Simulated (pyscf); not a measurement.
Single points on ωB97X-D3(BJ)/def2-SVP structures (PySCF, gas phase).

SMILES: [CH3][Al]([NH]CC)[CH3]
```xyz
18

C     -2.5865    -0.9410    -2.4955
C     -1.9711     0.3072    -1.8625
N     -1.3036     0.0434    -0.5982
Al     0.4389     0.1493    -0.2289
C      1.0445    -0.3090     1.5766
C      1.6395     0.7345    -1.6649
H     -3.3359    -1.3922    -1.8233
H     -1.8104    -1.6997    -2.6875
H     -3.0876    -0.7048    -3.4488
H     -2.7586     1.0768    -1.7414
H     -1.2349     0.7413    -2.5612
H     -1.9603    -0.2694     0.1126
H      0.2237    -0.6091     2.2487
H      1.7731    -1.1387     1.5517
H      1.5640     0.5439     2.0481
H      1.4447     1.7847    -1.9462
H      1.5038     0.1351    -2.5821
H      2.7024     0.6660    -1.3798
```
Charge 0, spin multiplicity 1.

### Question
How much does it cost (ΔH, 298 K, ωB97M-D3(BJ)/def2-TZVP) to split H₃C–CH₂–NH–Al(CH₃)–CH₃ at its C–N bond into •H₂C–CH₃ + [H₃C–Al(CH₃)–NH]•?

### Answer
C–N to •H₂C–CH₃ + [H₃C–Al(CH₃)–NH]•: 4.01 eV. The 7 functionals that were run give +3.64 (r²SCAN) to +4.07 eV (M06-2X). The radicals are drawn with the spin at the cut bond; how far it spreads was not checked. Other isomers of •H₂C–CH₃, [H₃C–Al(CH₃)–NH]• were not searched in full and may lie lower.
